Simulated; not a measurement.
# B: response to strain

Aim: deform B (xy engineering shear strain of +1.5 %) and compute stress, forces and field gradients with LAPW, PAW and all-electron datasets made for the crystal.

Program: an electronic-structure code. Level of theory: DFT PBE, scalar-relativistic. These are calculated values, not measurements.

1 further run of the same task is left out (set aside as unsound or not needed).

### 1 Starting point

Symmetry: Fd-3m, No. 227, cubic system. Conventional cell: a = 4.052 Å, b = 4.052 Å, c = 4.052 Å, α = 90.00°, β = 90.00°, γ = 90.00°. B (site symmetry -43m) has 4 B at 1.75 Å as nearest neighbours.

As a file:

```
CELL_PARAMETERS angstrom
0.00000 2.02614 2.02614
2.02614 0.00000 2.02614
2.02614 2.02614 0.00000
ATOMIC_POSITIONS crystal
B 0.00000 0.00000 0.00000
B 0.25000 0.25000 0.25000
```

Atoms are numbered in the order of the input: B1, B2.

### 2 The deformed structure

Space group Fd-3m before, Imma after.

### 3 All-electron LAPW

Input file input.yaml:

```yaml
crystal:
  lattice:
    - [0.0151960232, 2.026136433, 2.026136433]
    - [2.026136433, 0.0151960232, 2.026136433]
    - [2.0413324563, 2.0413324563, 0.0]
  atoms:
    - { symbol: B, position: [0.0, 0.0, 0.0] }
    - { symbol: B, position: [0.25, 0.25, 0.25] }
kpoints:
  mp_grid: { grid: [16, 16, 16] }
scf:
  occupations: { method: fermi_dirac, width: 0.05 }
hamiltonian:
  xc: pbe
  pseudopotentials: { kind: all_electron, lapw: { basis_error: 0.00025 } }
output:
  forces: true
  stress: true
  eigenvalues: true
```

The program printed, cut to the lines that bear on the results:

```text
LAPW: plane waves up to 9.912 Å⁻¹, error target 2.5e-4 eV per atom; small_component_spin mean_spin; B in spheres of 0.873 Å, 5 of its electrons in bands, Dirac shells []
[...]
Pseudopotentials: kind: all_electron
Pseudopotential: B, LAPW, valence charge 5, Koelling and Harmon's equation, gaussian nucleus
Functional definition: PBE
[...]
Crystal: 2 atoms, lattice volume = 16.635 Å³
Basis set: ecut = 374.32233968558455 eV, 283 PW (Γ), FFT grids on a1−a2, a2, −a2+a3, exchange–correlation at level 2
Bands: 9, of which v1, the nominal top of the filled ones, is band 5 counted from 1 (4 counted from 0)
Symmetry: 8 space group operations
Space group: Imma (ITA 74), of the structure as read, at distance tolerance 2.6e-5 Å
k-points: 621 of 4096
[...]
SCF iter   1: F=—  HF=-1350.660339 eV  |F-HF|=—  |Δ(HF+E_count)|=         —  Δρ=5.31e-2  dr2=4.55e-1  ethr=4.54e-3  ⟨swp⟩=2.0  Hψ=42449  notcnv=0
[...]
the basis was enlarged: its passes take 114.8 KiB over the memory plan, 1 of 1 planned eigensolver slots
SCF iter   5: F=-1350.488941 eV  HF=-1350.488941 eV  |F-HF|=7.77e-8  |Δ(HF+E_count)|=   1.84e-6  Δρ=2.28e-5  dr2=4.18e-8  ethr=2.69e-8  ⟨swp⟩=2.9  Hψ=13741  notcnv=0
[...]
the search or the solves at the SCF's close seem to have found levels that the self-consistency loop had missed (the run counts 2). By its estimate they hold under 1e-12 electrons; where the run keeps them, the occupations were computed again with them
SCF converged after 5 iterations
Free energy (F): -1350.488941 eV
[...]
E sigma→0 (E₀):  -1350.485463 eV
Entropy (-TS):   -0.006955 eV (-3.477 meV/atom)
Fermi energy:    6.789503 eV
[...]
--- Forces (eV/Å), atoms counted from 1 ---
  atom   1  B     -0.00000000    -0.00000000     0.16047090
  atom   2  B      0.00000000     0.00000000    -0.16047090
[...]
--- Stress (GPa, compression-positive) ---
       -0.052772      -1.947739      -0.000000
       -1.947739      -0.052772      -0.000000
       -0.000000      -0.000000       0.070097
  P = ⅓ Tr σ = -0.0118 GPa (-0.118 kbar)
--- Band table (eV; the first three rows and the last of 621) ---
  k-point 0: bands = ["-165.3866", "-165.3652", "-6.0870", "10.7922", "10.8080", "10.8327", "14.7727", "14.9537", "15.1525"]
[...]
```

Wall time 30 s (1 thread, shared host).

This run gives: pressure -0.01 GPa; no gap; largest force 0.160 eV/Å.

### 4 Frozen-core PAW

Edit input.yaml of step 3 so:

```diff
@@ -14,3 +14,3 @@
   xc: pbe
-  pseudopotentials: { kind: all_electron, lapw: { basis_error: 0.00025 } }
+  pseudopotentials: { kind: paw }
 output:
@@ -19 +19,2 @@
   eigenvalues: true
+  efg: { contact_densities: true }
```

The program printed, cut to the lines that bear on the results:

```text
[...]
Pseudopotentials: kind: paw
Pseudopotential: B, paw, valence charge 3, recommended cutoff 420 eV (normal)
[... 1 set-up line as earlier in the session ...]
[...]
Crystal: 2 atoms, lattice volume = 16.635 Å³
Basis set: ecut = 420 eV, 331 PW (Γ), exchange–correlation on 40×40×40 points (8 copies of the dense FFT grid, shifted against one another)
Bands: 7, of which v1, the nominal top of the filled ones, is band 3 counted from 1 (2 counted from 0)
[... 2 set-up lines as earlier in the session ...]
k-points: 621 of 4096
[...]
SCF iter   1: F=—  HF=-309.936692 eV  |F-HF|=—  |Δ(HF+E_count)|=         —  Δρ=1.32e-3  dr2=1.00e-4  ethr=1.77e-3  ⟨swp⟩=4.6  Hψ=29245  notcnv=0
[...]
SCF iter   6: F=-309.936629 eV  HF=-309.936629 eV  |F-HF|=3.04e-11  |Δ(HF+E_count)|=  9.19e-10  Δρ=6.54e-7  dr2=3.34e-11  ethr=5.97e-11  ⟨swp⟩=1.5  Hψ=13284  notcnv=0
[...]
Entropy (-TS):   -0.006956 eV (-3.478 meV/atom)
Fermi energy:    6.513112 eV
[...]
--- Forces (eV/Å), atoms counted from 1 ---
  atom   1  B     -0.00000000    -0.00000000     0.16079327
  atom   2  B      0.00000000     0.00000000    -0.16079327
[...]
--- Stress (GPa, compression-positive) ---
       -0.017586      -1.948247      -0.000000
       -1.948247      -0.017586      -0.000000
       -0.000000      -0.000000       0.106259
  P = ⅓ Tr σ = 0.0237 GPa (0.237 kbar)
--- PAW observables at the nuclei: V_zz in 10²¹ V/m², potentials from the cell's mean, atoms counted from 1 ---
  atom   1  B  V_zz =    +0.012201   η = 0.6929   by run symmetry: allowed
            electrostatic potential = -323.876080 V   contact ρ = 488.230370 e/Å³
  atom   2  B  V_zz =    +0.012201   η = 0.6929   by run symmetry: allowed
            electrostatic potential = -323.876080 V   contact ρ = 488.230370 e/Å³
--- Band table (eV; the first three rows and the last of 621) ---
  k-point 0: bands = ["-6.3649", "10.5159", "10.5318", "10.5565", "14.4935", "14.6744", "14.8730"]
[...]
```

Wall time 4.5 s (1 thread, shared host).

Read from it: pressure 0.02 GPa; no gap; largest force 0.161 eV/Å.

### 5 All-electron PAW on datasets made for the crystal

Edit input.yaml of step 4 so:

```diff
@@ -14,3 +14,3 @@
   xc: pbe
-  pseudopotentials: { kind: paw }
+  pseudopotentials: { kind: all_electron, datasets: crystal }
 output:
```

The program printed, cut to the lines that bear on the results:

```text
[...]
[... 1 set-up line as earlier in the session ...]
Pseudopotential: B, paw, valence charge 3, recommended cutoff 340 eV (normal), Koelling and Harmon's equation, gaussian nucleus
[... 1 set-up line as earlier in the session ...]
[...]
Crystal: 2 atoms, lattice volume = 16.635 Å³
Basis set: ecut = 340 eV, 259 PW (Γ), exchange–correlation on 36×36×36 points (8 copies of the dense FFT grid, shifted against one another)
Bands: 7, of which v1, the nominal top of the filled ones, is band 3 counted from 1 (2 counted from 0)
[... 2 set-up lines as earlier in the session ...]
k-points: 621 of 4096
[...]
SCF iter   1: F=—  HF=-1350.501511 eV  |F-HF|=—  |Δ(HF+E_count)|=         —  Δρ=6.03e-2  dr2=5.33e-1  ethr=8.69e-3  ⟨swp⟩=2.2  Hψ=28398  notcnv=0
[...]
  The terms above E_closure are by the made datasets' own strengths, without shells solved beside the bands.
--- Forces (eV/Å), atoms counted from 1 ---
  atom   1  B     -0.00000000    -0.00000000     0.16070334
  atom   2  B      0.00000000     0.00000000    -0.16070334
[...]
--- Stress (GPa, compression-positive) ---
       -0.054787      -1.949371      -0.000000
       -1.949371      -0.054787      -0.000000
       -0.000000      -0.000000       0.068060
  P = ⅓ Tr σ = -0.0138 GPa (-0.138 kbar)
--- PAW observables at the nuclei: V_zz in 10²¹ V/m², potentials from the cell's mean, atoms counted from 1 ---
  atom   1  B  V_zz =    +0.012783   η = 0.7207   by run symmetry: allowed
            electrostatic potential = -323.886296 V   contact ρ = 488.253925 e/Å³
  atom   2  B  V_zz =    +0.012783   η = 0.7207   by run symmetry: allowed
            electrostatic potential = -323.886296 V   contact ρ = 488.253925 e/Å³
--- Band table (eV; the first three rows and the last of 621) ---
  k-point 0: bands = ["-6.0870", "10.7921", "10.8079", "10.8326", "14.7726"]
[...]
```

It took 15 s on 1 thread, shared host.

This run gives: pressure -0.01 GPa; no gap; largest force 0.161 eV/Å.

### 6 Stress and forces compared

Stress (GPa, compression positive):

```tsv
method	xx	yy	zz	yz	xz	xy
LAPW	-0.05	-0.05	0.07	0.00	0.00	-1.95
PAW	-0.02	-0.02	0.11	0.00	0.00	-1.95
crystal datasets	-0.05	-0.05	0.07	0.00	0.00	-1.95
```

Forces (eV/Å):

```tsv
atom	LAPW x	LAPW y	LAPW z	PAW x	PAW y	PAW z	crystal datasets x	crystal datasets y	crystal datasets z
B1	0.000	0.000	0.160	0.000	0.000	0.161	0.000	0.000	0.161
B2	0.000	0.000	-0.160	0.000	0.000	-0.161	0.000	0.000	-0.161
```

```
          method  pressure (GPa)  largest force (eV/Å)  Vzz B1 (10²¹ V/m²)  SCF cycles, all passes   time
            LAPW           -0.01                 0.160                   –                       5   30 s
             PAW            0.02                 0.161                0.01                       6  4.5 s
crystal datasets           -0.01                 0.161                0.01                       7   15 s
```

### 7 Results

| quantity | value |
| --- | --- |
| pressure | LAPW -0.01, PAW 0.02, crystal datasets -0.01 GPa |
| largest shear or deviatoric stress (LAPW) | 1.95 GPa |

What this shows: The largest part of the stress beyond the pressure is 1.95 GPa in size, in the xy component; the atoms are carried along and not relaxed. No run of the undeformed cell stands beside it, so the pressure holds what the given cell had before the change. PAW: stress within 0.04 GPa of LAPW, forces within 1 meV/Å. Crystal datasets: stress within 0.01 GPa of LAPW, forces within 1 meV/Å.
